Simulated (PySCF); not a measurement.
# One shape, several levels: C4H5F (SMILES C=C=CCF)

Aim: a comparison of 4 runs (HF/STO-3G, B3LYP/6-31G*, MP2/cc-pVDZ, CCSD/6-31G*) of C4H5F. Input form: a Python script.

The results are computed with PySCF 2.14.0.

**1. The system as given**

The species is C4H5F (10 atoms), meant as a singlet with charge 0. As SMILES, `C=C=CCF`. The coordinates come from a PBE0-D4/def2-TZVP relaxation. This is one conformer, not always the lowest.

Bond lengths: C1–C2 1.299 Å, C2–C3 1.302 Å, C3–C4 1.492 Å, C4–F5 1.387 Å, C1–H6 1.085 Å, C1–H7 1.085 Å, C3–H8 1.087 Å, C4–H9 1.095 Å, C4–H10 1.092 Å. Some angles: C1–C2–C3 179.2°, C2–C3–C4 123.0°, C3–C4–F5 110.2°, C2–C1–H6 121.0°, C2–C1–H7 121.2°, C2–C3–H8 119.8°, C4–C3–H8 117.2°, C3–C4–H9 110.9°, C3–C4–H10 111.0°, F5–C4–H9 106.9°.

**2. Energy and gradient at HF/STO-3G (run 1)**

geometry.xyz reads:

```xyz
10

C      0.198200     1.242700     1.677000
C     -0.113600     0.304900     0.834600
C     -0.427100    -0.623200    -0.022400
C      0.077300    -0.635800    -1.426200
F      0.795900    -1.797000    -1.666300
H      1.062700     1.147400     2.325700
H     -0.397600     2.145700     1.759600
H     -1.091000    -1.431500     0.274800
H     -0.753400    -0.621800    -2.139300
H      0.731800     0.217700    -1.614600
```

job.py reads:

```python
import pyscf.grad
from pyscf import gto, scf

mol = gto.M(
    atom='geometry.xyz',
    basis='sto-3g',
    max_memory=1860,
    verbose=4,
)

calc0 = scf.RHF(mol)
calc0.conv_tol = 1e-10
calc0.kernel()
if not calc0.converged:
    calc0 = calc0.newton().run(calc0.mo_coeff, calc0.mo_occ)

e_tot = calc0.e_tot
print('E(%s) = %.9f' % ('HF', e_tot))
grad = calc0.Gradients().kernel()
dip = calc0.dip_moment()
pop, q = calc0.mulliken_pop()
```

Launch:

```console
$ OMP_NUM_THREADS=1 python job.py
```

The log of the run:

```text
PySCF version 2.14.0

[... 64 lines left out ...]
converged SCF energy = -250.450580944337
[... 12 lines left out ...]
Dipole moment(X, Y, Z, Debye): -0.60393,  1.04357,  0.31651
[... 41 lines left out ...]
charge of    9H =      0.06736
```

Run time: 3.9 s. Hardware: 1 thread of Intel Xeon at 2.50GHz (Skylake/Cascade Lake), shared host; peak memory 0.12 GiB.

**3. Energy and forces at B3LYP/6-31G(d) (Cartesian functions) (run 2)**

input.py reads:

```python
from pyscf import gto, dft

system = gto.M(
    atom='''
C      0.374544     2.348363     3.169071
C     -0.214673     0.576177     1.577165
C     -0.807102    -1.177677    -0.042330
C      0.146076    -1.201488    -2.695127
F      1.504033    -3.395838    -3.148851
H      2.008212     2.168272     4.394936
H     -0.751355     4.054785     3.325162
H     -2.061691    -2.705143     0.519297
H     -1.423720    -1.175032    -4.042691
H      1.382902     0.411393    -3.051152
''',
    charge=0,
    max_memory=1860,
    unit='bohr',
    cart=True,
    verbose=4,
    basis='6-31g*',
)

mf = dft.RKS(system, xc='b3lyp')
mf.conv_tol = 1e-10
mf.grids.level = 5
mf.kernel()
if not mf.converged:
    mf = mf.newton().run(mf.mo_coeff, mf.mo_occ)

e_final = mf.e_tot
print(f'total energy: {e_final:.8f} hartree')
grad = mf.nuc_grad_method().kernel()
mf.analyze()
```

Launch:

```console
$ OMP_NUM_THREADS=1 python input.py
```

The log of the run:

```text
PySCF version 2.14.0

[... 98 lines left out ...]
One-electron Energy =                 -647.978239132438830
[... 12 lines left out ...]
MO #8   energy= -0.741901776329903 occ= 2
[... 10 lines left out ...]
MO #19  energy= -0.268655633576946 occ= 2
[... 10 lines left out ...]
MO #30  energy= 0.376316273634934  occ= 0
[... 10 lines left out ...]
MO #41  energy= 0.819975442210227  occ= 0
[... 10 lines left out ...]
MO #52  energy= 1.26466669804153   occ= 0
[... 10 lines left out ...]
MO #63  energy= 1.85988204484154   occ= 0
[... 10 lines left out ...]
MO #74  energy= 2.4259825331834    occ= 0
[... 10 lines left out ...]
MO #85  energy= 4.63113042083994   occ= 0
[... 98 lines left out ...]
Dipole moment(X, Y, Z, Debye): -0.87026,  1.46442,  0.53858
```

Wall time 60 s (1 thread of Intel Xeon at 2.50GHz (Skylake/Cascade Lake), shared host); peak memory 0.86 GiB.

Run 3 isn't shown in full; the table further down has it.

**4. The energy at CCSD/6-31G(d) (spherical functions) (run 4)**

calc.py reads:

```python
# C=C=CCF
from pyscf import gto, cc

mol = gto.M(
    atom='''
C      0.374544     2.348363     3.169071
C     -0.214673     0.576177     1.577165
C     -0.807102    -1.177677    -0.042330
C      0.146076    -1.201488    -2.695127
F      1.504033    -3.395838    -3.148851
H      2.008212     2.168272     4.394936
H     -0.751355     4.054785     3.325162
H     -2.061691    -2.705143     0.519297
H     -1.423720    -1.175032    -4.042691
H      1.382902     0.411393    -3.051152
''',
    verbose=4,
    basis='6-31g*',
    unit='bohr',
    spin=0,
    max_memory=1860,
)

mf = mol.RHF()
mf.conv_tol = 1e-10
mf.kernel()
if not mf.converged:
    mf = mf.newton().run(mf.mo_coeff, mf.mo_occ)

mycc = cc.CCSD(mf, frozen=5)
mycc.kernel()
e_tot = mycc.e_tot
print(f'total energy: {e_tot:.8f} hartree')
mf.analyze()
```

Launch:

```console
$ OMP_NUM_THREADS=1 python calc.py
```

The log of the run:

```text
PySCF version 2.14.0

[... 81 lines left out ...]
Init t2, MP2 energy = -254.405787326307  E_corr(MP2) -0.663033958746052
[... 28 lines left out ...]
MO #3   energy= -11.2667150893028  occ= 2
[... 10 lines left out ...]
MO #14  energy= -0.621163143885263 occ= 2
[... 10 lines left out ...]
MO #25  energy= 0.323454105766298  occ= 0
[... 10 lines left out ...]
MO #36  energy= 0.883147037887198  occ= 0
[... 10 lines left out ...]
MO #47  energy= 1.19396734661999   occ= 0
[... 10 lines left out ...]
MO #58  energy= 1.90090992285644   occ= 0
[... 10 lines left out ...]
MO #69  energy= 2.45025218841271   occ= 0
[... 10 lines left out ...]
MO #80  energy= 3.69816535299978   occ= 0
[... 93 lines left out ...]
Dipole moment(X, Y, Z, Debye): -1.02975,  1.81197,  0.64092
```

Wall time 28 s (1 thread of Intel Xeon at 2.50GHz (Skylake/Cascade Lake), shared host); peak memory 0.4 GiB.

**5. The series**

| run | level | Cartesian functions | integration grid | energy (Eh) | dipole moment (D) of the reference | HOMO energy (eV) | LUMO energy (eV) | wall time |
| --- | --- | --- | --- | --- | --- | --- | --- | --- |
| 1 | HF/STO-3G | no | – | -250.450581 | 1.25 | -8.61 | 8.11 | 3.9 s |
| 2 | B3LYP/6-31G* (Cartesian functions) | yes | 5 | -255.198790 | 1.79 | -7.31 | 0.20 | 60 s |
| 3 | MP2/cc-pVDZ | no | – | -254.472337 | 2.20 | -10.41 | 4.21 | 44 s |
| 4 | CCSD/6-31G* (spherical functions) | no | – | -254.447292 | 2.18 | -10.32 | 4.46 | 28 s |

**6. What came out**

| quantity | value |
| --- | --- |
| run 4: total energy | -254.44729 Eh |
| run 4: dipole moment (Hartree–Fock density) | 2.18 D |
| run 4: HOMO energy (Hartree–Fock orbitals) | -10.32 eV |
| run 4: LUMO energy (Hartree–Fock orbitals) | 4.46 eV |
| run 4: HOMO–LUMO gap (Hartree–Fock orbitals) | 14.78 eV |
| run 4: correlation energy (5 core orbitals frozen) | -704.5 mEh |
| run 4: T1 diagnostic | 0.012 |

In words: In run 1 the basis is minimal, so the values are rough. All runs together took 2.3 min, the longest 60 s.
